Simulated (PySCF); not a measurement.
N-ethylacetamide, C₄H₉NO.
Structure used (PBE0-D3(BJ)/def2-SVP), in Å, numbered top down from 1:
```xyz
15
C4H9NO angstrom
C     -2.1292   -0.2222    0.1972
C     -1.1314   -0.1065   -0.9432
N      0.2216   -0.4144   -0.5485
C      1.2033    0.5313   -0.4886
C      2.5415    0.0183   -0.0002
O      1.0214    1.6899   -0.8050
H     -2.1529   -1.2421    0.6139
H     -1.8727    0.4719    1.0115
H     -3.1457    0.0174   -0.1501
H     -1.1006    0.9238   -1.3251
H     -1.4314   -0.7573   -1.7831
H      0.4309   -1.3510   -0.2291
H      2.4635   -0.3567    1.0321
H      2.9023   -0.8071   -0.6329
H      3.2638    0.8416   -0.0304
```

Computed with core-valence-separated Tamm–Dancoff BHandHLYP/aug-pcX-1 (pcseg-1 on H) in PySCF, non-relativistic, gas phase, PBE0-D3(BJ)/def2-SVP geometry. The energies are unshifted.

The lowest roots of each edge with f over 0.003 (five at most, numbered afresh; weaker and dark ones are left out), with transition dipoles (au) in the frame of the coordinates:

```csv
root,edge,E (eV),μx,μy,μz
1,C,284.91,0.0285,-0.0240,-0.1036
2,C,285.30,-0.0239,-0.0162,0.0236
3,C,285.44,0.0208,-0.0279,0.0136
4,C,285.68,0.0124,-0.0107,-0.0421
5,C,286.00,0.0376,-0.0443,0.0215
6,N,400.09,-0.0105,0.0440,-0.0116
7,N,400.20,-0.0106,0.0084,0.0475
8,N,402.08,0.0017,-0.0018,0.0186
9,N,402.18,0.0061,0.0192,0.0036
10,N,402.87,0.0159,-0.0110,0.0114
11,O,529.54,0.0147,-0.0125,-0.0543
```

Problem. What are the oscillator strengths?

Solution. f = (2/3) ΔE |μ|², with ΔE in hartree (27.2114 eV):

```csv
root,ΔE (Eh),|μ|² (au),f,core hole on
1,10.4704,0.012121,0.085,C4
2,10.4847,0.001391,0.010,C1
3,10.4897,0.001396,0.010,C5
4,10.4986,0.002041,0.014,C5
5,10.5103,0.003838,0.027,C1
6,14.7031,0.002181,0.021,N3
7,14.7072,0.002439,0.024,N3
8,14.7761,0.000352,0.003,N3
9,14.7797,0.000419,0.004,N3
10,14.8051,0.000504,0.005,N3
11,19.4602,0.003321,0.043,O6
```

Problem. Molecules are fixed in this frame and the field points along (1, 1, 0)/√2. What effective strengths 3 f cos²θ do the roots have (θ between field and μ)?

Solution. root 1 (C4): 0.000, root 2 (C1): 0.017, root 3 (C5): 0.001, root 4 (C5): 0.000, root 5 (C1): 0.000, root 6 (N3): 0.016, root 7 (N3): 0.000, root 8 (N3): 0.000, root 9 (N3): 0.010, root 10 (N3): 0.000, root 11 (O6): 0.000. Averaged over all orientations cos²θ is 1/3, which gives f back.

Hardware: an Arm Neoverse V2 with one thread (shared host). Cost: 20 s of wall time.

One conformer stands for the species.
